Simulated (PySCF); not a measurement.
Gas-phase reaction: 3 vinylsilane + 3 C₄H₈ (1-butene) = 3 Si(CH₃)₄ + C₆H₆

Energies from PySCF (xtb for GFN2), thermal terms from the rigid-rotor harmonic-oscillator model, ideal gas at 1 bar. S°(298 K) at PBE0/def2-TZVP differs from the NASA 1993 table for C₄H₈ (1-butene) (-15 J/mol/K); whether the harmonic model or the table's entry is off was not settled. † marks an energy on the PBE0/def2-TZVP geometry and frequencies; other levels use their own. 6-31G* has spherical d functions here. All species are closed-shell singlets. B3LYP is the form with VWN-RPA correlation. The harmonic model lacks anharmonicity and excited electronic states, which grow with temperature; levels with a mode under 35 cm⁻¹ are left out. Internal rotation in vinylsilane, C₄H₈ (1-butene), Si(CH₃)₄ is treated as a harmonic vibration of one conformer, which makes the entropy rough.

```json
[
 {"level": "B3LYP/6-31G*", "ΔE electronic, kJ": "-813", "ΔH°(298 K), kJ": "-767", "ΔS°(298 K), J/K": "-397", "ΔG°(2000 K), kJ": "-39"},
 {"level": "BLYP/def2-TZVP†", "ΔE electronic, kJ": "-767", "ΔH°(298 K), kJ": "-724", "ΔS°(298 K), J/K": "-399", "ΔG°(2000 K), kJ": "1"},
 {"level": "GFN2-xTB", "ΔE electronic, kJ": "-432", "ΔH°(298 K), kJ": "-362", "ΔS°(298 K), J/K": "-373", "ΔG°(2000 K), kJ": "352"},
 {"level": "M06-2X/def2-TZVP†", "ΔE electronic, kJ": "-899", "ΔH°(298 K), kJ": "-856", "ΔS°(298 K), J/K": "-399", "ΔG°(2000 K), kJ": "-131"},
 {"level": "PBE/def2-SVP", "ΔE electronic, kJ": "-862", "ΔH°(298 K), kJ": "-817", "ΔS°(298 K), J/K": "-399", "ΔG°(2000 K), kJ": "-87"},
 {"level": "PBE/def2-TZVP†", "ΔE electronic, kJ": "-882", "ΔH°(298 K), kJ": "-839", "ΔS°(298 K), J/K": "-399", "ΔG°(2000 K), kJ": "-114"},
 {"level": "PBE0/def2-TZVP", "ΔE electronic, kJ": "-918", "ΔH°(298 K), kJ": "-876", "ΔS°(298 K), J/K": "-399", "ΔG°(2000 K), kJ": "-151"},
 {"level": "LDA/def2-TZVP†", "ΔE electronic, kJ": "-991", "ΔH°(298 K), kJ": "-949", "ΔS°(298 K), J/K": "-399", "ΔG°(2000 K), kJ": "-224"}
]
```
ΔH° is lowest at LDA/def2-TZVP† and highest at GFN2-xTB. No reference value is set beside these.
